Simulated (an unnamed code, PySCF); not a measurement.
Stretching the C1–H3 bond in C2H6 (SMILES CC) (multiplicity 1 held, fragments rigid). Energies count from the point at 1.092 Å.
Geometry at that point (charge 0, multiplicity 1):
```xyz
8

C     -0.7587     0.0812    -0.0131
C      0.7587    -0.0812     0.0131
H     -1.2187    -0.6010    -0.7308
H     -1.0444     1.0969    -0.2942
H     -1.1970    -0.1254     0.9654
H      1.0444    -1.0969     0.2942
H      1.2187     0.6010     0.7308
H      1.1970     0.1254    -0.9654
```

Restricted levels (R-, RO-) in cc, def2 and unpolarised 6-31G sets keep to the state of the molecule at rest. Unrestricted levels (U-) break spin symmetry where that is lower. Active spaces are followed from a long bond inwards. Curves can end on different states.

Frozen-core correlation. Rows in 6-31G* carry no dispersion term and start afresh at each structure (6-31G* with six Cartesian d functions). MP2/6-31G* freezes PySCF's default core.

Run with the unnamed code (Gaussian basis) for Hartree–Fock, density functionals and correlated methods; PySCF for 6-31G* rows.

```json
[
 {"level": "U-HF/cc-pVTZ", "energy at R = 3.494 Å (kcal/mol)": "88.98"},
 {"level": "U-B3LYP/6-31G*", "energy at R = 3.494 Å (kcal/mol)": "113.82"},
 {"level": "R-wB97X-V/cc-pVTZ", "energy at R = 3.494 Å (kcal/mol)": "___"},
 {"level": "R-MP2/6-31G*", "energy at R = 3.494 Å (kcal/mol)": "___"},
 {"level": "U-MP2/cc-pVTZ", "energy at R = 3.494 Å (kcal/mol)": "113.82"},
 {"level": "U-SCS-MP2/cc-pVTZ", "energy at R = 3.494 Å (kcal/mol)": "115.43"},
 {"level": "U-CCSD/cc-pVTZ", "energy at R = 3.494 Å (kcal/mol)": "113.36"},
 {"level": "U-CCSD(T)/cc-pVTZ", "energy at R = 3.494 Å (kcal/mol)": "114.15"},
 {"level": "FIC-NEVPT4(SD) on CASSCF(2,2)/cc-pVTZ", "energy at R = 3.494 Å (kcal/mol)": "113.02"}
]
```

Problem. Fill in the missing entries.

Solution. 
- R-wB97X-V/cc-pVTZ, energy at R = 3.494 Å (kcal/mol): 168.49
- R-MP2/6-31G*, energy at R = 3.494 Å (kcal/mol): 145.29

Doubts at one or more of the structures used: a spin-contaminated determinant (U-HF/cc-pVTZ, U-B3LYP/6-31G*, U-MP2/cc-pVTZ, U-SCS-MP2/cc-pVTZ, U-CCSD/cc-pVTZ, U-CCSD(T)/cc-pVTZ); a restricted determinant that unrestricted orbitals would lower (R-wB97X-V/cc-pVTZ, R-MP2/6-31G*).

The unnamed code is a program for electronic structure.
